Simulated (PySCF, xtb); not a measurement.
Bonds broken one at a time in the series allenyl-X. Gas-phase values, no solvent. One relaxed conformer stands for each flexible species; it need not be the lowest. Strings in code marks are SMILES. In the def2 sets, heavy atoms carry core potentials. Quantity: homolytic bond dissociation enthalpy at 298 K (no spin–orbit term). Thermal and zero-point terms are GFN2-xTB rigid-rotor harmonic values (xtb). Level 1: PBE-D3(BJ)/def2-TZVP // B3LYP-D3(BJ)/def2-TZVP (PySCF). Level 2: ωB97X-D3(BJ)/def2-TZVP // B3LYP-D3(BJ)/def2-TZVP (PySCF).

```tsv
case	level 1 (kcal/mol)	level 2 (kcal/mol)
C–Se bond of `C=C=C[SeH]` (C–C–Se–H torsion 0°), giving `[CH]=C=C` and `[SeH]`	60.2	58.2
C–Br bond of `C=C=CBr`, giving `[Br]` and `[CH]=C=C`	65.9	62.2
C–C bond of `C=C=CCC` (C–C–C–C torsion 119°), giving `[CH2]C` and `[CH]=C=C`	78.8	80.0
C–C bond of `C=C=CC=O` (C–C–C–O torsion 180°), giving `[CH]=C=C` and `[CH]=O`	79.5	withheld
C–C bond of `C=C=CC`, giving `[CH3]` and `[CH]=C=C`	82.0	82.1
C–O bond of `C=C=CO` (C–C–O–H torsion 0°), giving `[CH]=C=C` and `[OH]`	90.0	84.7
C–F bond of `C=C=CF`, giving `[CH]=C=C` and `[F]`	104.9	98.2
C–C bond of `C#CC=C=C`, giving `[CH]=C=C` and `[C]#C`	121.1	120.1
```

Fit level 2 = a + b·x to the 7 complete rows by least squares, with x = level 1 in kcal/mol. Give a, b and the rms residual, and predict the withheld value.

Means of the 7 rows: x̄ = 86.129, ȳ = 83.643 kcal/mol. Σ(x − x̄)² = 2742.6 and Σ(x − x̄)(y − ȳ) = 2678.8, so b = 0.977 and a = ȳ − b·x̄ = -0.51 kcal/mol. The rms residual is 2.63 kcal/mol. At x = 79.5 the line gives 77.2 kcal/mol. The run for C–C bond of `C=C=CC=O` (C–C–C–O torsion 180°), giving `[CH]=C=C` and `[CH]=O` gave 78.3 kcal/mol, so the line is off by 1.1 kcal/mol, within twice the rms residual.

Codes: PySCF, xtb.
